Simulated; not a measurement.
Two isomers of C3H8OS: A = `COCCS`, B = `CCS(C)=O`.

Isolated molecules relaxed with PBE0-D4/def2-TZVP; ΔE leaves out vibrations. CCSD(T)/CBS adds triple-zeta CCSD(T) − MP2 to the extrapolated MP2 energy (def2 sets, frozen cores). Functionals use def2-TZVPP. B3LYP here is the variant with VWN-RPA as its local correlation; programs differ in this. Each species was taken in one conformer, which may not be the lowest.

Question: Which is lower in electronic energy at CCSD(T)/CBS, and by how much? (Best estimate.)

Answer: the program gave: A, by 3.1 kcal/mol.

Question: Give E(B) − E(A) in kcal/mol with B3LYP-D4, PBE-D4, MP2/def2-TZVPP, ωB97M-V, PBE0-D4, r2SCAN-D4, B2PLYP. (Estimate.)

Answer: the program gave: B3LYP-D4 3.5, PBE-D4 -0.4, MP2/def2-TZVPP 3.5, ωB97M-V 4.8, PBE0-D4 2.6, r2SCAN-D4 0.0, B2PLYP 3.8. The order is the other way round with PBE-D4.

Largest T1 diagnostic: 0.014.

From PBE to PBE0 (25 % exact exchange), in def2-TZVPP and without D4, E(B) − E(A) moves by +2.9 kcal/mol. The D4 term adds −1.0 kcal/mol with B3LYP and −0.5 kcal/mol with PBE0; it sums over pairs of atoms, weighted by their polarisabilities, and B3LYP, whose exchange is more repulsive, gets the larger term.

Wall-clock times of runs on species here (13 atoms): PBE-D4/def2-TZVPP single point (2 runs), 2 to 2.9 s each; PBE0-D4/def2-TZVP vibrational analysis, 2.2 min. They ran on 4 threads of AMD EPYC 7B13 or Intel Xeon 6975P-C. The hosts were shared, so the times are rough. The program was a development build.
